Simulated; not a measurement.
We consider rock-salt RbI, described by PBE (plane waves, PAW).

Run with plane-wave cutoff 520 eV, 8×8×8 k mesh, Fermi–Dirac smearing 0.01 eV, scalar-relativistic PAW data made under PBE.

On both sides of the equilibrium volume: at 51.423 Å³/atom the pressure is 0.20 GPa and the direct gap at Γ 3.817 eV; at 53.522 Å³/atom they are -0.18 GPa and 3.737 eV. The fitted bulk modulus is 9.4 GPa.

Problem. Work out the volume deformation potential of this gap and its pressure coefficient, in two ways.

Solution. a_V = dE_g/d ln V = (3.737 − 3.817)/ln(53.522/51.423) = -2.00 eV. Since dP = −B d ln V, dE_g/dP = −a_V/B = 213 meV/GPa. Straight from the pressures: (3.817 − 3.737)/(0.20 − (-0.18)) = 211 meV/GPa. At this level and over this range the gap at Γ widens under pressure.

Spin–orbit coupling is not included; with these elements it can move the gap by several tenths of an eV or more.
